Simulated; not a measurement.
Job for the program: U-PBE/cc-pVTZ on H2, a point of a bond scan (R = 1.488 Å).

Input:
```yaml
crystal:
  periodic: [false, false, false]
  atoms:
    - {symbol: H, position_ang: [-0.00000000, -0.00000000, -0.37197904]}
    - {symbol: H, position_ang: [0.00000000, 0.00000000, 1.11593712]}
basis:
  gaussian:
    orbitals: cc-pVTZ
hamiltonian:
  xc: {name: PBE}
magnetization: {spin_polarized: true, initial_magnetization: 0}
```

Q: What total energy does the run end on?

A: -1.0610 hartree.
